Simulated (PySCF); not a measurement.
PySCF job for phosphine cation (H3P), SMILES P (connectivity only; charge and spin as stated), charge +1, multiplicity 2, CAM-B3LYP/def2-TZVPD. The structure is a stationary point at PBE-D3(BJ)/def2-TZVPD. The multiplicity is an assumed one; other spin states were not compared.

```python
import numpy as np
from pyscf import gto, scf, dft, lo
from pyscf.data import radii
from pyscf.prop.polarizability import uks as pol

mol = gto.M(
    atom='''
    P    -0.00000000    0.00000000    0.06218178
    H    -1.18258254   -0.68276435   -0.31090888
    H    -0.00000000    1.36552868   -0.31090888
    H     1.18258254   -0.68276435   -0.31090888
    ''',
    basis='def2-TZVPD',
    charge=1,
    spin=1,
    max_memory=1600,
    verbose=4,
)
mf = dft.UKS(mol, xc='cam-b3lyp').density_fit(auxbasis='def2-universal-jkfit')
mf.grids.level = 3
mf.conv_tol = 1e-10
mf.max_cycle = 100
mf.kernel()
fine, coarse = mf.grids, dft.Grids(mol).set(level=1).build(with_non0tab=True)
for _ in range(3):  # follow internal instabilities
    mf.grids = coarse
    mo, _, stable, _ = mf.stability(return_status=True, nroots=4)
    mf.grids = fine
    if stable:
        break
    mf.kernel(mf.make_rdm1(mo, mf.mo_occ))
mf.analyze()

# [left out here: the lines that compute and print the populations, bond orders and multipoles]
```

Output:

```
PySCF version 2.14.0

[INPUT] verbose = 4
[INPUT] num. atoms = 4
[INPUT] num. electrons = 17
[INPUT] charge = 1
[INPUT] spin (= nelec alpha-beta = 2S) = 1
[INPUT] symmetry False subgroup None
[INPUT] Mole.unit = angstrom
[INPUT] Symbol           X                Y                Z      unit          X                Y                Z       unit  Magmom
[INPUT]  1 P      0.000000000000   0.000000000000   0.062181780000 AA    0.000000000000   0.000000000000   0.117506534138 Bohr   0.0
[INPUT]  2 H     -1.182582540000  -0.682764350000  -0.310908880000 AA   -2.234757120293  -1.290237629117  -0.587532632895 Bohr   0.0
[INPUT]  3 H      0.000000000000   1.365528680000  -0.310908880000 AA    0.000000000000   2.580475220439  -0.587532632895 Bohr   0.0
[INPUT]  4 H      1.182582540000  -0.682764350000  -0.310908880000 AA    2.234757120293  -1.290237629117  -0.587532632895 Bohr   0.0

nuclear repulsion = 17.4932821108656
number of shells = 30
number of NR pGTOs = 102
number of NR cGTOs = 70
basis = def2-TZVPD
ecp = {}


[settings echo left out]
init E= -342.926122806365
  alpha nocc = 9  HOMO = -0.248619767718615  LUMO = -0.0030258814498918
  beta  nocc = 8  HOMO = -0.468720176467434  LUMO = -0.248619767718617

WARN: HOMO -0.248619767718615 >= LUMO -0.248619767718617

cycle= 1 E= -342.764608223092  delta_E= 0.162  |g|=  0.2  |ddm|= 0.94
  alpha nocc = 9  HOMO = -0.681788402019354  LUMO = -0.224532342547756
  beta  nocc = 8  HOMO = -0.813991011039659  LUMO = -0.441824425268159
  HOMO = -0.681788402019  LUMO = -0.441824425268  gap/eV = 6.52975
cycle= 2 E= -342.791716356781  delta_E= -0.0271  |g|= 0.113  |ddm|= 0.298
  alpha nocc = 9  HOMO = -0.63778604313357  LUMO = -0.197163177626145
  beta  nocc = 8  HOMO = -0.773481290826634  LUMO = -0.390428241573332
  HOMO = -0.637786043134  LUMO = -0.390428241573  gap/eV = 6.73095
cycle= 3 E= -342.796053757238  delta_E= -0.00434  |g|= 0.0138  |ddm|= 0.145
  alpha nocc = 9  HOMO = -0.633159395731328  LUMO = -0.190423344858093
  beta  nocc = 8  HOMO = -0.764508742526159  LUMO = -0.380405184209691
  HOMO = -0.633159395731  LUMO = -0.38040518421  gap/eV = 6.87779
cycle= 4 E= -342.796206389735  delta_E= -0.000153  |g|= 0.00383  |ddm|= 0.0288
  alpha nocc = 9  HOMO = -0.634838773132447  LUMO = -0.190794277423107
  beta  nocc = 8  HOMO = -0.765538882917021  LUMO = -0.380604111199604
  HOMO = -0.634838773132  LUMO = -0.3806041112  gap/eV = 6.91808
cycle= 5 E= -342.796224898926  delta_E= -1.85e-05  |g|= 0.000889  |ddm|= 0.00664
  alpha nocc = 9  HOMO = -0.634975865049984  LUMO = -0.190846779938459
  beta  nocc = 8  HOMO = -0.765672902106467  LUMO = -0.380420169423839
  HOMO = -0.63497586505  LUMO = -0.380420169424  gap/eV = 6.92681
cycle= 6 E= -342.796226553715  delta_E= -1.65e-06  |g|= 0.000268  |ddm|= 0.00193
  alpha nocc = 9  HOMO = -0.635005306046979  LUMO = -0.190896986109713
  beta  nocc = 8  HOMO = -0.76571265320873  LUMO = -0.380400366344407
  HOMO = -0.635005306047  LUMO = -0.380400366344  gap/eV = 6.92815
cycle= 7 E= -342.796226714818  delta_E= -1.61e-07  |g|= 7.61e-05  |ddm|= 0.000612
  alpha nocc = 9  HOMO = -0.635014574856095  LUMO = -0.190897669618515
  beta  nocc = 8  HOMO = -0.765712029128252  LUMO = -0.38040854795512
  HOMO = -0.635014574856  LUMO = -0.380408547955  gap/eV = 6.92818
cycle= 8 E= -342.79622672513  delta_E= -1.03e-08  |g|= 2.11e-05  |ddm|= 0.000144
  alpha nocc = 9  HOMO = -0.635007346170108  LUMO = -0.190899470739339
  beta  nocc = 8  HOMO = -0.765713140443225  LUMO = -0.380403637633309
  HOMO = -0.63500734617  LUMO = -0.380403637633  gap/eV = 6.92812
cycle= 9 E= -342.796226725882  delta_E= -7.53e-10  |g|= 4.67e-06  |ddm|= 4.5e-05
  alpha nocc = 9  HOMO = -0.63500772503129  LUMO = -0.190899181430725
  beta  nocc = 8  HOMO = -0.765713173504646  LUMO = -0.380404052321385
  HOMO = -0.635007725031  LUMO = -0.380404052321  gap/eV = 6.92812
cycle= 10 E= -342.796226725938  delta_E= -5.54e-11  |g|= 1.33e-06  |ddm|= 1.25e-05
  alpha nocc = 9  HOMO = -0.635007894993857  LUMO = -0.190899271889755
  beta  nocc = 8  HOMO = -0.765713472782827  LUMO = -0.380404164257444
  HOMO = -0.635007894994  LUMO = -0.380404164257  gap/eV = 6.92812
Extra cycle  E= -342.796226725941  delta_E= -3.07e-12  |g|= 6.44e-07  |ddm|= 2.73e-06
converged SCF energy = -342.796226725941  <S^2> = 0.75277531  2S+1 = 2.0027734
tot grids = 13832
uhf_internal: lowest eigs of H = [0.39047225 0.39047425 0.5123765  0.53004866]
<class 'pyscf.df.df_jk.DFUKS'> wavefunction is stable in the internal stability analysis
**** SCF Summaries ****
Total Energy =                        -342.796226725940869
Nuclear Repulsion Energy =              17.493282110865636
One-electron Energy =                 -502.536699019510365
Two-electron Energy =                  142.247190182703889
Two-electron Coulomb Energy =          166.294919516942599
DFT Exchange-Correlation Energy =      -24.047729334238714
HOMO-LUMO gap [eV] =                     6.928120399200675
**** MO energy ****
[...]
MO #59  energy= 1.87085987899838   | 1.8851224795814    occ= 0 | 0
MO #60  energy= 2.00791666966817   | 2.01375047155709   occ= 0 | 0
MO #61  energy= 2.39316773832372   | 2.39973654548259   occ= 0 | 0
MO #62  energy= 2.3931681556055    | 2.39973699260307   occ= 0 | 0
MO #63  energy= 2.42007130627737   | 2.42381546301842   occ= 0 | 0
MO #64  energy= 2.54214529440955   | 2.55038741980535   occ= 0 | 0
MO #65  energy= 2.71038041672398   | 2.71405671988366   occ= 0 | 0
MO #66  energy= 2.71038061604169   | 2.71405688146247   occ= 0 | 0
MO #67  energy= 6.97353731578907   | 7.00129042026452   occ= 0 | 0
MO #68  energy= 7.12912838342905   | 7.13578032198763   occ= 0 | 0
MO #69  energy= 7.12912853027568   | 7.13578042806083   occ= 0 | 0
MO #70  energy= 14.1742510459492   | 14.1853316812024   occ= 0 | 0

To work with the spin densities directly, `use mulliken_meta_spin()` only printing them here.

 ** Mulliken spin pop alpha/beta on meta-lowdin orthogonal AOs **
 ** Mulliken Spin Density (per AO)  **
spin_pop of  0 P 1s        0.00002
spin_pop of  0 P 2s        0.00200
spin_pop of  0 P 3s        0.08867
spin_pop of  0 P 4s       -0.00049
spin_pop of  0 P 5s        0.00003
spin_pop of  0 P 6s        0.00001
spin_pop of  0 P 2px      -0.00000
spin_pop of  0 P 2py      -0.00000
spin_pop of  0 P 2pz       0.00011
spin_pop of  0 P 3px       0.01170
spin_pop of  0 P 3py       0.01170
spin_pop of  0 P 3pz       0.88144
spin_pop of  0 P 4px       0.00044
spin_pop of  0 P 4py       0.00044
spin_pop of  0 P 4pz       0.00316
spin_pop of  0 P 5px      -0.00003
spin_pop of  0 P 5py      -0.00003
spin_pop of  0 P 5pz       0.00005
spin_pop of  0 P 6px       0.00004
spin_pop of  0 P 6py       0.00004
spin_pop of  0 P 6pz       0.00003
spin_pop of  0 P 3dxy      0.00004
spin_pop of  0 P 3dyz     -0.00029
spin_pop of  0 P 3dz^2    -0.00135
spin_pop of  0 P 3dxz     -0.00029
spin_pop of  0 P 3dx2-y2    0.00004
spin_pop of  0 P 4dxy     -0.00006
spin_pop of  0 P 4dyz     -0.00007
spin_pop of  0 P 4dz^2     0.00014
spin_pop of  0 P 4dxz     -0.00007
spin_pop of  0 P 4dx2-y2   -0.00006
spin_pop of  0 P 5dxy      0.00000
spin_pop of  0 P 5dyz     -0.00000
spin_pop of  0 P 5dz^2    -0.00001
spin_pop of  0 P 5dxz     -0.00000
spin_pop of  0 P 5dx2-y2    0.00000
spin_pop of  0 P 4f-3      0.00019
spin_pop of  0 P 4f-2      0.00001
spin_pop of  0 P 4f-1     -0.00015
spin_pop of  0 P 4f+0      0.00007
spin_pop of  0 P 4f+1     -0.00015
spin_pop of  0 P 4f+2      0.00001
spin_pop of  0 P 4f+3     -0.00000
spin_pop of  1 H 1s        0.00037
spin_pop of  1 H 2s        0.00003
spin_pop of  1 H 3s        0.00011
spin_pop of  1 H 2px       0.00004
spin_pop of  1 H 2py       0.00004
spin_pop of  1 H 2pz      -0.00016
spin_pop of  1 H 3px      -0.00002
spin_pop of  1 H 3py       0.00003
spin_pop of  1 H 3pz       0.00043
spin_pop of  2 H 1s        0.00037
spin_pop of  2 H 2s        0.00003
spin_pop of  2 H 3s        0.00011
spin_pop of  2 H 2px       0.00004
spin_pop of  2 H 2py       0.00005
spin_pop of  2 H 2pz      -0.00016
spin_pop of  2 H 3px       0.00006
spin_pop of  2 H 3py      -0.00004
spin_pop of  2 H 3pz       0.00043
spin_pop of  3 H 1s        0.00037
spin_pop of  3 H 2s        0.00003
spin_pop of  3 H 3s        0.00011
spin_pop of  3 H 2px       0.00004
spin_pop of  3 H 2py       0.00004
spin_pop of  3 H 2pz      -0.00016
spin_pop of  3 H 3px      -0.00002
spin_pop of  3 H 3py       0.00003
spin_pop of  3 H 3pz       0.00043
 ** Mulliken Spin Density (per atom)  **
spin density of  0 P =      0.99735
spin density of  1 H =      0.00088
spin density of  2 H =      0.00088
spin density of  3 H =      0.00088
 ** Mulliken pop alpha/beta on meta-lowdin orthogonal AOs **
 ** Mulliken pop       alpha | beta **
pop of  0 P 1s        0.99998 | 0.99996
pop of  0 P 2s        0.99809 | 0.99609
pop of  0 P 3s        0.74830 | 0.65963
pop of  0 P 4s        0.00437 | 0.00485
pop of  0 P 5s        0.00018 | 0.00015
pop of  0 P 6s        0.00003 | 0.00003
pop of  0 P 2px       0.99992 | 0.99992
pop of  0 P 2py       0.99992 | 0.99992
pop of  0 P 2pz       0.99994 | 0.99983
pop of  0 P 3px       0.50345 | 0.49175
pop of  0 P 3py       0.50345 | 0.49175
pop of  0 P 3pz       0.89101 | 0.00958
pop of  0 P 4px       0.00995 | 0.00951
pop of  0 P 4py       0.00995 | 0.00951
pop of  0 P 4pz       0.00342 | 0.00027
pop of  0 P 5px       0.00041 | 0.00043
pop of  0 P 5py       0.00041 | 0.00043
pop of  0 P 5pz       0.00008 | 0.00004
pop of  0 P 6px       0.00018 | 0.00014
pop of  0 P 6py       0.00018 | 0.00014
pop of  0 P 6pz       0.00005 | 0.00002
pop of  0 P 3dxy      0.00451 | 0.00448
pop of  0 P 3dyz      0.00205 | 0.00235
pop of  0 P 3dz^2     0.00174 | 0.00308
pop of  0 P 3dxz      0.00205 | 0.00235
pop of  0 P 3dx2-y2    0.00451 | 0.00448
pop of  0 P 4dxy      0.00108 | 0.00115
pop of  0 P 4dyz      0.00008 | 0.00015
pop of  0 P 4dz^2     0.00024 | 0.00010
pop of  0 P 4dxz      0.00008 | 0.00015
pop of  0 P 4dx2-y2    0.00108 | 0.00115
pop of  0 P 5dxy      0.00001 | 0.00001
pop of  0 P 5dyz      0.00000 | 0.00000
pop of  0 P 5dz^2     0.00003 | 0.00004
pop of  0 P 5dxz      0.00000 | 0.00000
pop of  0 P 5dx2-y2    0.00001 | 0.00001
pop of  0 P 4f-3      0.00100 | 0.00080
pop of  0 P 4f-2      0.00003 | 0.00002
pop of  0 P 4f-1      0.00001 | 0.00016
pop of  0 P 4f+0      0.00029 | 0.00022
pop of  0 P 4f+1      0.00001 | 0.00016
pop of  0 P 4f+2      0.00003 | 0.00002
pop of  0 P 4f+3      0.00000 | 0.00000
pop of  1 H 1s        0.42342 | 0.42304
pop of  1 H 2s        0.00619 | 0.00616
pop of  1 H 3s        0.00062 | 0.00052
pop of  1 H 2px       0.00256 | 0.00252
pop of  1 H 2py       0.00122 | 0.00118
pop of  1 H 2pz       0.00008 | 0.00024
pop of  1 H 3px       0.00042 | 0.00044
pop of  1 H 3py       0.00088 | 0.00085
pop of  1 H 3pz       0.00056 | 0.00013
pop of  2 H 1s        0.42342 | 0.42304
pop of  2 H 2s        0.00619 | 0.00616
pop of  2 H 3s        0.00062 | 0.00052
pop of  2 H 2px       0.00055 | 0.00051
pop of  2 H 2py       0.00323 | 0.00318
pop of  2 H 2pz       0.00008 | 0.00024
pop of  2 H 3px       0.00111 | 0.00105
pop of  2 H 3py       0.00019 | 0.00023
pop of  2 H 3pz       0.00056 | 0.00013
pop of  3 H 1s        0.42342 | 0.42304
pop of  3 H 2s        0.00619 | 0.00616
pop of  3 H 3s        0.00062 | 0.00052
pop of  3 H 2px       0.00256 | 0.00252
pop of  3 H 2py       0.00122 | 0.00118
pop of  3 H 2pz       0.00008 | 0.00024
pop of  3 H 3px       0.00042 | 0.00044
pop of  3 H 3py       0.00088 | 0.00085
pop of  3 H 3pz       0.00056 | 0.00013
In total             9.00000 | 8.00000
 [note: PySCF takes these on meta-Lowdin orbitals]
 ** Mulliken atomic charges   ( Nelec_alpha | Nelec_beta ) **
charge of  0P =      0.61307  (     7.69214      6.69479 )
charge of  1H =      0.12898  (     0.43595      0.43507 )
charge of  2H =      0.12898  (     0.43595      0.43507 )
charge of  3H =      0.12898  (     0.43595      0.43507 )

WARN: System has nonzero charge 1; the dipole moment is origin-dependent.
Location of origin: [0. 0. 0.]

Dipole moment(X, Y, Z, Debye): -0.00000, -0.00000, -0.37470
Mulliken charges [0.2729 0.2424 0.2424 0.2424] spin [0.9811 0.0063 0.0063 0.0063]
lowdin charges [ 1.102 -0.034 -0.034 -0.034] spin [0.8428 0.0524 0.0524 0.0524]
meta_lowdin charges [0.6131 0.129  0.129  0.129 ] spin [9.973e-01 9.000e-04 9.000e-04 9.000e-04]
bond order P1-H2: Mayer 0.881, Wiberg (Lowdin) 1.100
bond order P1-H3: Mayer 0.881, Wiberg (Lowdin) 1.100
bond order H2-H3: Mayer 0.009, Wiberg (Lowdin) 0.125
bond order P1-H4: Mayer 0.881, Wiberg (Lowdin) 1.100
bond order H2-H4: Mayer 0.009, Wiberg (Lowdin) 0.125
bond order H3-H4: Mayer 0.009, Wiberg (Lowdin) 0.125
dipole / D [-0.     -0.     -0.3747] traceless quadrupole (Buckingham) / D A [[ 1.2187 -0.     -0.    ]
 [-0.      1.2187  0.    ]
 [-0.      0.     -2.4375]]
ESP charges [0.5142 0.1617 0.1623 0.1617]
Isotropic polarizability 20.1160053033
Polarizability anisotropy 4.1021466052
```

Self-consistency was reached.
